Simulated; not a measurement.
Strength of the C–H bond: CHCl2F → CCl2F + H

Species: CHCl2F `FC(Cl)Cl`, singlet; CCl2F (dichlorofluoromethyl radical) `F[C](Cl)Cl`, doublet; H atom, doublet. 

Shapes, held fixed at every level: PBE0-D4/def2-TZVP. Programs: an electronic-structure code. The zero-point and thermal change to 298 K, harmonic and unscaled (PBE0-D4/def2-TZVP), is -27.7 kJ/mol.

Estimate ΔH(298 K) of this reaction.

The highest level, CCSD(T)/CBS estimate, gives ΔH(298 K) = +412.6 kJ/mol; the levels span +383.6 to +412.6. The column of differences is taken from that level and isn't an error. No measured value is set beside it here. Open shells run unrestricted unless RO is named. The CBS estimate extrapolates MP2 from def2-TZVPP and def2-QZVPP and adds CCSD(T) − MP2 in the triple-zeta set, cores frozen. Core time is wall time times threads, on shared x86 and Arm servers, and rough.

```json
{"level": "BHLYP-D4/def2-TZVPP", "kind": "global hybrid", "ΔH(298 K) (kJ/mol)": "+395.3", "less CCSD(T)/CBS estimate": "-17.3", "core time (sum over the molecules)": "9.1 s"}
{"level": "PBE0-D4/def2-TZVPP", "kind": "global hybrid", "ΔH(298 K) (kJ/mol)": "+386.7", "less CCSD(T)/CBS estimate": "-25.9", "core time (sum over the molecules)": "8.9 s"}
{"level": "r2SCAN0-D4/def2-TZVPP", "kind": "global hybrid", "ΔH(298 K) (kJ/mol)": "+383.6", "less CCSD(T)/CBS estimate": "-29.0", "core time (sum over the molecules)": "15 s"}
{"level": "wB97X-V/def2-TZVPP", "kind": "range-separated hybrid", "ΔH(298 K) (kJ/mol)": "+400.6", "less CCSD(T)/CBS estimate": "-12.0", "core time (sum over the molecules)": "23 s"}
{"level": "B2PLYP/def2-TZVPP", "kind": "double hybrid", "ΔH(298 K) (kJ/mol)": "+396.8", "less CCSD(T)/CBS estimate": "-15.8", "core time (sum over the molecules)": "15 s"}
{"level": "CCSD(T)/def2-SVP", "kind": "coupled cluster or CI", "ΔH(298 K) (kJ/mol)": "+389.4", "less CCSD(T)/CBS estimate": "-23.2", "core time (sum over the molecules)": "6.4 s"}
{"level": "CCSD(T)/CBS estimate", "kind": "coupled cluster or CI", "ΔH(298 K) (kJ/mol)": "+412.6", "less CCSD(T)/CBS estimate": "0.0", "core time (sum over the molecules)": "1.9 min"}
```

Cost: 20 of the runs behind this (inputs of 4 to 11 atoms) took 1.3 to 36 s of wall time each (median 3.7 s), on 2 to 4 threads of Intel Xeon Platinum 8488C (where recorded). Among them: CCSD(T)/def2-SVP single point (3 runs, 4 to 11 atoms), 1.3 to 4.6 s each on 2 to 4 threads; PBE0-D4/def2-TZVP vibrational analysis (2 runs, 4 to 5 atoms), 27 to 36 s each on 2 threads. The times give a sense of scale, and aren't a controlled comparison. Some hosts were shared with other jobs. The program was a development build.
